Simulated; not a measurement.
1T (CdI2-type) ZrS2, treated with PBE (plane waves, PAW).

Settings: plane-wave cutoff 520 eV, 12×12×6 k mesh (along the axes of the cell as run), scalar-relativistic PAW data made under PBE.

Cell (measured lattice):

Space group P-3m1 (No. 164); a = b = 3.6620 Å, c = 5.8130 Å, α = β = 90.00°, γ = 120.00°

```tsv
atom	site	symmetry	x	y	z
Zr	1a	-3m.	0.0000	0.0000	0.0000
S	2d	3m.	0.3333	0.6667	0.2494
```

Task: Predict the elastic constant C66, Poisson ratio, elastic constant C44, elastic constant C12, elastic constant C33, elastic constant C11 and elastic constant C13.

Result: 
- elastic constant C66: 52.7 GPa
- Poisson ratio: 0.239
- elastic constant C44: 9.01 GPa
- elastic constant C12: 28.3 GPa
- elastic constant C33: 38.5 GPa
- elastic constant C11: 134 GPa
- elastic constant C13: 10.3 GPa

Note: the cell isn't this level's own, so it is under some stress, which shifts stiffness and frequencies.

Elastic constants are with the ions relaxed.

Computed values are for the static lattice.
